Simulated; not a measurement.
# Nudged elastic band run: H$_{7}$NOSi

Input file:

```yaml
crystal:
  periodic: [false, false, false]
  atoms:
    - { symbol: Si, position_ang: [-0.217917, 0.273159, 0.008091] }
    - { symbol: O, position_ang: [-0.206762, 0.197445, 1.678992] }
    - { symbol: H, position_ang: [-1.059755, 0.165948, 2.121711] }
    - { symbol: H, position_ang: [1.195442, 0.445315, -0.417707] }
    - { symbol: H, position_ang: [-1.026538, 1.441791, -0.459225] }
    - { symbol: H, position_ang: [-0.799519, -0.957404, -0.611964] }
    - { symbol: "N", position_ang: [1.55306, -2.389422, 1.360261] }
    - { symbol: H, position_ang: [0.88539, -2.80294, 0.711292] }
    - { symbol: H, position_ang: [2.265526, -1.943395, 0.784698] }
    - { symbol: H, position_ang: [1.060072, -1.631998, 1.833149] }
basis:
  gaussian: { orbitals: def2-SVP }
hamiltonian:
  xc: pbe0
  dispersion: d4
neb:
  order_check: false
  images: 7
  f_tol: 0.05
  max_iterations: 60
  final_atoms:
    - { symbol: Si, position_ang: [0.38854947, -0.32632183, -0.40939579] }
    - { symbol: O, position_ang: [-0.4869306, -0.23296263, 2.69316126] }
    - { symbol: H, position_ang: [-1.31341828, -0.71465625, 2.58589554] }
    - { symbol: H, position_ang: [0.86305468, -0.44094951, -1.82867174] }
    - { symbol: H, position_ang: [0.65619701, 1.05875988, 0.059461] }
    - { symbol: H, position_ang: [-1.06600088, -0.65317328, -0.40185652] }
    - { symbol: "N", position_ang: [1.19003926, -1.43495919, 0.69420443] }
    - { symbol: H, position_ang: [1.09421569, -2.4277691, 0.49614713] }
    - { symbol: H, position_ang: [2.16632594, -1.23526781, 0.89822646] }
    - { symbol: H, position_ang: [0.15696673, -0.79420127, 2.22212623] }
  initial_path:
    images:
      - { positions_ang: [[-0.217917, 0.273159, 0.008091], [-0.206762, 0.197445, 1.678992], [-1.059755, 0.165948, 2.121711], [1.195442, 0.445315, -0.417707], [-1.026538, 1.441791, -0.459225], [-0.799519, -0.957404, -0.611964], [1.55306, -2.389422, 1.360261], [0.88539, -2.80294, 0.711292], [2.265526, -1.943395, 0.784698], [1.060072, -1.631998, 1.833149]] }
      - { positions_ang: [[-0.16301545, 0.20637874, 0.0074114], [-0.15537968, 0.14545641, 1.76806976], [-1.02268681, 0.05101639, 2.18348207], [1.24137825, 0.33615756, -0.43299017], [-0.9409498, 1.38184782, -0.46243927], [-0.77124793, -1.01322837, -0.58185011], [1.44120479, -2.21221955, 1.18562964], [0.83045585, -2.76338557, 0.69255464], [2.22355694, -1.84755296, 0.84233812], [0.96568286, -1.48597148, 1.80709191]] }
      - { positions_ang: [[-0.1081139, 0.13959847, 0.0067318], [-0.10399736, 0.09346783, 1.85714753], [-0.98561862, -0.06391522, 2.24525313], [1.28731449, 0.22700013, -0.44827334], [-0.85536161, 1.32190464, -0.46565355], [-0.74297685, -1.06905273, -0.55173622], [1.32934957, -2.0350171, 1.01099829], [0.7755217, -2.72383114, 0.67381729], [2.18158788, -1.75171091, 0.89997825], [0.87129371, -1.33994496, 1.78103482]] }
      - { positions_ang: [[-0.05321235, 0.07281821, 0.0060522], [-0.05261505, 0.04147924, 1.94622529], [-0.94855044, -0.17884683, 2.3070242], [1.33325074, 0.11784269, -0.4635565], [-0.76977341, 1.26196146, -0.46886782], [-0.71470578, -1.1248771, -0.52162233], [1.21749436, -1.85781465, 0.83636693], [0.72058755, -2.68427671, 0.65507993], [2.13961881, -1.65586887, 0.95761837], [0.77690457, -1.19391844, 1.75497773]] }
      - { positions_ang: [[0.0016892, 0.00603794, 0.0053726], [-0.00123273, -0.01050934, 2.03530306], [-0.91148225, -0.29377844, 2.36879526], [1.37918698, 0.00868526, -0.47883967], [-0.68418522, 1.20201828, -0.4720821], [-0.6864347, -1.18070146, -0.49150844], [1.10563914, -1.6806122, 0.66173557], [0.66565339, -2.64472228, 0.63634258], [2.09764975, -1.56002683, 1.01525849], [0.68251543, -1.04789192, 1.72892064]] }
      - { positions_ang: [[0.09840427, -0.077052, -0.09831949], [-0.1226572, -0.06612267, 2.19976761], [-1.01196626, -0.39899789, 2.42307033], [1.2501539, -0.10372343, -0.81629769], [-0.34908966, 1.16620368, -0.33919632], [-0.78132625, -1.04881942, -0.46909546], [1.12673917, -1.61919895, 0.66985279], [0.77279397, -2.59048399, 0.60129372], [2.1148188, -1.47883707, 0.98600048], [0.55112825, -0.98446926, 1.85222204]] }
      - { positions_ang: [[0.19511933, -0.16014194, -0.20201159], [-0.24408166, -0.12173599, 2.36423216], [-1.11245027, -0.50421734, 2.4773454], [1.12112083, -0.21613213, -1.15375571], [-0.01399411, 1.13038908, -0.20631055], [-0.87621779, -0.91693737, -0.44668248], [1.1478392, -1.5577857, 0.67797], [0.87993454, -2.53624569, 0.56624485], [2.13198784, -1.39764732, 0.95674248], [0.41974108, -0.9210466, 1.97552344]] }
      - { positions_ang: [[0.2918344, -0.24323189, -0.30570369], [-0.36550613, -0.17734931, 2.52869671], [-1.21293428, -0.60943679, 2.53162047], [0.99208775, -0.32854082, -1.49121373], [0.32110145, 1.09457448, -0.07342477], [-0.97110934, -0.78505533, -0.4242695], [1.16893923, -1.49637244, 0.68608722], [0.98707511, -2.4820074, 0.53119599], [2.14915689, -1.31645756, 0.92748447], [0.2883539, -0.85762393, 2.09882483]] }
      - { positions_ang: [[0.38854947, -0.32632183, -0.40939579], [-0.4869306, -0.23296263, 2.69316126], [-1.31341828, -0.71465625, 2.58589554], [0.86305468, -0.44094951, -1.82867174], [0.65619701, 1.05875988, 0.059461], [-1.06600088, -0.65317328, -0.40185652], [1.19003926, -1.43495919, 0.69420443], [1.09421569, -2.4277691, 0.49614713], [2.16632594, -1.23526781, 0.89822646], [0.15696673, -0.79420127, 2.22212623]] }
```

Launched with:

```bash
$ dft run input.yaml --threads 1 --pin off --max-ram 2048MiB --backend cpu --events-out ev --progress --plain --runs-dir out
```

Output, in part (warnings, iteration lines, the closing report on the highest movable image, with atoms numbered from 0):

```
NEB end point (image 0): max|allowed force component| = 1.868e-2 eV/Å (the criterion of neb.relax_end_points is 1.000e-2)
NEB end point (image 8): max|allowed force component| = 2.988e-3 eV/Å (the criterion of neb.relax_end_points is 1.000e-2)
NEB iter   1: max|band force component| = 6.490e0 eV/Å  barrier→ = 3.2387 eV  barrier← = 3.0323 eV  Δτ_max = 0.2000 Å  (209 SCF iters)
NEB iter   2: max|band force component| = 3.355e0 eV/Å  barrier→ = 1.6614 eV  barrier← = 1.4550 eV  Δτ_max = 0.2000 Å  (189 SCF iters)
NEB iter   3: max|band force component| = 3.680e0 eV/Å  barrier→ = 1.3709 eV  barrier← = 1.1646 eV  Δτ_max = 0.0995 Å  (185 SCF iters)
NEB iter   4: max|band force component| = 9.879e-1 eV/Å  barrier→ = 1.2782 eV  barrier← = 1.0719 eV  Δτ_max = 0.1998 Å  (178 SCF iters)
NEB iter   5: max|band force component| = 9.312e-1 eV/Å  barrier→ = 1.2943 eV  barrier← = 1.0879 eV  Δτ_max = 0.1093 Å  (184 SCF iters)
NEB iter   6: max|band force component| = 5.202e-1 eV/Å  barrier→ = 1.2746 eV  barrier← = 1.0683 eV  Δτ_max = 0.0952 Å  (174 SCF iters)
NEB iter   7: max|band force component| = 5.603e-1 eV/Å  barrier→ = 1.2660 eV  barrier← = 1.0596 eV  Δτ_max = 0.0474 Å  (172 SCF iters)
NEB iter   8: max|band force component| = 2.652e-1 eV/Å  barrier→ = 1.2533 eV  barrier← = 1.0469 eV  CI = image 5  Δτ_max = 0.0945 Å  (163 SCF iters)
NEB iter   9: max|band force component| = 2.532e-1 eV/Å  barrier→ = 1.2726 eV  barrier← = 1.0662 eV  CI = image 5  Δτ_max = 0.0948 Å  (169 SCF iters)
NEB iter  10: max|band force component| = 1.885e-1 eV/Å  barrier→ = 1.2659 eV  barrier← = 1.0596 eV  CI = image 5  Δτ_max = 0.0693 Å  (169 SCF iters)
NEB iter  11: max|band force component| = 1.522e-1 eV/Å  barrier→ = 1.2552 eV  barrier← = 1.0488 eV  CI = image 5  Δτ_max = 0.0902 Å  (165 SCF iters)
NEB iter  12: max|band force component| = 1.397e-1 eV/Å  barrier→ = 1.2471 eV  barrier← = 1.0407 eV  CI = image 5  Δτ_max = 0.0449 Å  (168 SCF iters)
NEB iter  13: max|band force component| = 1.318e-1 eV/Å  barrier→ = 1.2376 eV  barrier← = 1.0313 eV  CI = image 5  Δτ_max = 0.0450 Å  (166 SCF iters)
NEB iter  14: max|band force component| = 1.220e-1 eV/Å  barrier→ = 1.2288 eV  barrier← = 1.0224 eV  CI = image 5  Δτ_max = 0.0450 Å  (170 SCF iters)
NEB iter  15: max|band force component| = 1.138e-1 eV/Å  barrier→ = 1.2191 eV  barrier← = 1.0127 eV  CI = image 5  Δτ_max = 0.0450 Å  (167 SCF iters)
NEB iter  16: max|band force component| = 1.123e-1 eV/Å  barrier→ = 1.2092 eV  barrier← = 1.0029 eV  CI = image 5  Δτ_max = 0.0900 Å  (169 SCF iters)
NEB iter  17: max|band force component| = 1.320e-1 eV/Å  barrier→ = 1.1892 eV  barrier← = 0.9828 eV  CI = image 5  Δτ_max = 0.0901 Å  (165 SCF iters)
NEB iter  18: max|band force component| = 1.349e-1 eV/Å  barrier→ = 1.1695 eV  barrier← = 0.9631 eV  CI = image 5  Δτ_max = 0.0450 Å  (166 SCF iters)
NEB iter  19: max|band force component| = 1.299e-1 eV/Å  barrier→ = 1.1600 eV  barrier← = 0.9537 eV  CI = image 5  Δτ_max = 0.0902 Å  (167 SCF iters)
NEB iter  20: max|band force component| = 1.429e-1 eV/Å  barrier→ = 1.1417 eV  barrier← = 0.9353 eV  CI = image 5  Δτ_max = 0.0450 Å  (165 SCF iters)
NEB iter  21: max|band force component| = 1.290e-1 eV/Å  barrier→ = 1.1337 eV  barrier← = 0.9273 eV  CI = image 5  Δτ_max = 0.0450 Å  (167 SCF iters)
NEB iter  22: max|band force component| = 1.267e-1 eV/Å  barrier→ = 1.1263 eV  barrier← = 0.9200 eV  CI = image 5  Δτ_max = 0.0450 Å  (168 SCF iters)
NEB iter  23: max|band force component| = 1.265e-1 eV/Å  barrier→ = 1.1200 eV  barrier← = 0.9136 eV  CI = image 5  Δτ_max = 0.0901 Å  (162 SCF iters)
NEB iter  24: max|band force component| = 1.164e-1 eV/Å  barrier→ = 1.1109 eV  barrier← = 0.9046 eV  CI = image 5  Δτ_max = 0.1799 Å  (164 SCF iters)
NEB iter  25: max|band force component| = 1.035e-1 eV/Å  barrier→ = 1.1080 eV  barrier← = 0.9016 eV  CI = image 5  Δτ_max = 0.1802 Å  (172 SCF iters)
NEB iter  26: max|band force component| = 1.612e-1 eV/Å  barrier→ = 1.1073 eV  barrier← = 0.9009 eV  CI = image 5  Δτ_max = 0.0902 Å  (171 SCF iters)
NEB iter  27: max|band force component| = 2.172e-1 eV/Å  barrier→ = 1.1065 eV  barrier← = 0.9001 eV  CI = image 5  Δτ_max = 0.0448 Å  (167 SCF iters)
NEB iter  28: max|band force component| = 1.819e-1 eV/Å  barrier→ = 1.1062 eV  barrier← = 0.8998 eV  CI = image 5  Δτ_max = 0.0897 Å  (162 SCF iters)
NEB iter  29: max|band force component| = 4.003e-1 eV/Å  barrier→ = 1.1060 eV  barrier← = 0.8996 eV  CI = image 5  Δτ_max = 0.0895 Å  (161 SCF iters)
NEB iter  30: max|band force component| = 4.244e-1 eV/Å  barrier→ = 1.1059 eV  barrier← = 0.8995 eV  CI = image 5  Δτ_max = 0.1072 Å  (157 SCF iters)
NEB iter  31: max|band force component| = 3.084e-1 eV/Å  barrier→ = 1.1059 eV  barrier← = 0.8995 eV  CI = image 5  Δτ_max = 0.1785 Å  (152 SCF iters)
NEB iter  32: max|band force component| = 2.377e-1 eV/Å  barrier→ = 1.1058 eV  barrier← = 0.8995 eV  CI = image 5  Δτ_max = 0.1784 Å  (152 SCF iters)
NEB iter  33: max|band force component| = 4.798e-1 eV/Å  barrier→ = 1.1058 eV  barrier← = 0.8995 eV  CI = image 5  Δτ_max = 0.0895 Å  (154 SCF iters)
NEB iter  34: max|band force component| = 3.501e-1 eV/Å  barrier→ = 1.1058 eV  barrier← = 0.8995 eV  CI = image 5  Δτ_max = 0.0892 Å  (158 SCF iters)
NEB iter  35: max|band force component| = 3.190e-1 eV/Å  barrier→ = 1.1058 eV  barrier← = 0.8995 eV  CI = image 5  Δτ_max = 0.0894 Å  (153 SCF iters)
NEB iter  36: max|band force component| = 3.264e-1 eV/Å  barrier→ = 1.1058 eV  barrier← = 0.8995 eV  CI = image 5  Δτ_max = 0.0893 Å  (153 SCF iters)
NEB iter  37: max|band force component| = 3.151e-1 eV/Å  barrier→ = 1.1058 eV  barrier← = 0.8995 eV  CI = image 5  Δτ_max = 0.0892 Å  (148 SCF iters)
NEB iter  38: max|band force component| = 2.341e-1 eV/Å  barrier→ = 1.1058 eV  barrier← = 0.8995 eV  CI = image 5  Δτ_max = 0.1773 Å  (146 SCF iters)
NEB iter  39: max|band force component| = 3.949e-1 eV/Å  barrier→ = 1.1058 eV  barrier← = 0.8995 eV  CI = image 5  Δτ_max = 0.0893 Å  (151 SCF iters)
NEB iter  40: max|band force component| = 1.923e-1 eV/Å  barrier→ = 1.1058 eV  barrier← = 0.8995 eV  CI = image 5  Δτ_max = 0.1806 Å  (146 SCF iters)
NEB iter  41: max|band force component| = 2.254e-1 eV/Å  barrier→ = 1.1058 eV  barrier← = 0.8995 eV  CI = image 5  Δτ_max = 0.0903 Å  (148 SCF iters)
NEB iter  42: max|band force component| = 1.121e-1 eV/Å  barrier→ = 1.1058 eV  barrier← = 0.8995 eV  CI = image 5  Δτ_max = 0.1785 Å  (144 SCF iters)
NEB iter  43: max|band force component| = 1.074e-1 eV/Å  barrier→ = 1.1058 eV  barrier← = 0.8995 eV  CI = image 5  Δτ_max = 0.1781 Å  (154 SCF iters)
NEB iter  44: max|band force component| = 1.231e-1 eV/Å  barrier→ = 1.1058 eV  barrier← = 0.8995 eV  CI = image 5  Δτ_max = 0.0896 Å  (148 SCF iters)
NEB iter  45: max|band force component| = 9.178e-2 eV/Å  barrier→ = 1.1058 eV  barrier← = 0.8995 eV  CI = image 5  Δτ_max = 0.0899 Å  (144 SCF iters)
NEB iter  46: max|band force component| = 7.971e-2 eV/Å  barrier→ = 1.1058 eV  barrier← = 0.8995 eV  CI = image 5  Δτ_max = 0.0898 Å  (144 SCF iters)
NEB iter  47: max|band force component| = 6.816e-2 eV/Å  barrier→ = 1.1058 eV  barrier← = 0.8995 eV  CI = image 5  Δτ_max = 0.0898 Å  (145 SCF iters)
NEB iter  48: max|band force component| = 1.158e-1 eV/Å  barrier→ = 1.1058 eV  barrier← = 0.8995 eV  CI = image 5  Δτ_max = 0.0447 Å  (143 SCF iters)
NEB iter  49: max|band force component| = 5.293e-2 eV/Å  barrier→ = 1.1058 eV  barrier← = 0.8995 eV  CI = image 5  Δτ_max = 0.0898 Å  (132 SCF iters)
NEB iter  50: max|band force component| = 7.407e-2 eV/Å  barrier→ = 1.1058 eV  barrier← = 0.8995 eV  CI = image 5  Δτ_max = 0.0450 Å  (143 SCF iters)
NEB iter  51: max|band force component| = 6.033e-2 eV/Å  barrier→ = 1.1058 eV  barrier← = 0.8995 eV  CI = image 5  Δτ_max = 0.0449 Å  (139 SCF iters)
NEB iter  52: max|band force component| = 4.946e-2 eV/Å  barrier→ = 1.1058 eV  barrier← = 0.8995 eV  CI = image 5  Δτ_max = 0.0000 Å  (310 SCF iters)
Total energy: -11515.69848379 eV, -423.1941136584 hartree
Atom 0 at     0.133306    -0.242734     0.019693 Å, force     0.000065     0.000112    -0.000645 eV/Å
Atom 1 at    -0.407183    -0.242691     1.942718 Å, force    -0.000009     0.000147    -0.000812 eV/Å
Atom 2 at    -1.318315    -0.505367     2.110455 Å, force    -0.000112     0.000040     0.000001 eV/Å
Atom 3 at     0.766576    -0.533542    -1.344344 Å, force     0.000761    -0.000587     0.000171 eV/Å
Atom 4 at     0.499721     1.197450     0.153693 Å, force    -0.000281     0.000033     0.000800 eV/Å
Atom 5 at    -1.267563    -0.669324    -0.317691 Å, force    -0.000345     0.000065     0.001084 eV/Å
Atom 6 at     1.260604    -1.468071     0.961275 Å, force    -0.000163     0.000233    -0.000443 eV/Å
Atom 7 at     1.237504    -2.422586     0.605069 Å, force     0.000005    -0.000022     0.000011 eV/Å
Atom 8 at     2.235482    -1.176588     1.030034 Å, force     0.000014     0.000015    -0.000001 eV/Å
Atom 9 at     0.508868    -1.138049     1.848397 Å, force     0.000064    -0.000035    -0.000163 eV/Å
Dipole moment:     0.217249    -0.559002     0.213105 e Å
```

The run converged. The profile has 2 maxima (images 2, 5) with wells between them (image 3): this band takes more than one step, which may be the mechanism or a detour left from its start path. A vibrational analysis at the climbing image gives one clearly imaginary mode, 970i cm⁻¹: a first-order saddle point. The orbitals stay closed-shell, which can raise the energy where a bond breaks towards radicals; this wasn't checked here.

Final band (atoms are numbered from 1 in the order of the input):

```json
{"image": "0", "path coordinate (Å)": "0.00", "energy (kJ/mol)": "0.0", "Si1–O2 (Å)": "1.67", "N7–H10 (Å)": "1.02", "Si1–N7 (Å)": "3.47"}
{"image": "1", "path coordinate (Å)": "1.62", "energy (kJ/mol)": "3.4", "Si1–O2 (Å)": "1.67", "N7–H10 (Å)": "1.02", "Si1–N7 (Å)": "3.86"}
{"image": "2", "path coordinate (Å)": "3.24", "energy (kJ/mol)": "3.7", "Si1–O2 (Å)": "1.68", "N7–H10 (Å)": "1.02", "Si1–N7 (Å)": "3.63"}
{"image": "3", "path coordinate (Å)": "4.86", "energy (kJ/mol)": "1.1", "Si1–O2 (Å)": "1.68", "N7–H10 (Å)": "1.02", "Si1–N7 (Å)": "3.31"}
{"image": "4", "path coordinate (Å)": "6.48", "energy (kJ/mol)": "6.5", "Si1–O2 (Å)": "1.72", "N7–H10 (Å)": "1.02", "Si1–N7 (Å)": "2.24"}
{"image": "5", "path coordinate (Å)": "8.10", "energy (kJ/mol)": "106.7", "Si1–O2 (Å)": "2.00", "N7–H10 (Å)": "1.21", "Si1–N7 (Å)": "1.91"}
{"image": "6", "path coordinate (Å)": "8.61", "energy (kJ/mol)": "56.5", "Si1–O2 (Å)": "2.35", "N7–H10 (Å)": "1.61", "Si1–N7 (Å)": "1.82"}
{"image": "7", "path coordinate (Å)": "9.13", "energy (kJ/mol)": "24.5", "Si1–O2 (Å)": "2.86", "N7–H10 (Å)": "1.86", "Si1–N7 (Å)": "1.77"}
{"image": "8", "path coordinate (Å)": "9.65", "energy (kJ/mol)": "19.9", "Si1–O2 (Å)": "3.23", "N7–H10 (Å)": "1.95", "Si1–N7 (Å)": "1.76"}
```

The run took 13 min on 1 thread of Arm Neoverse V2, with other jobs on the host, peak memory 0.14 GiB.
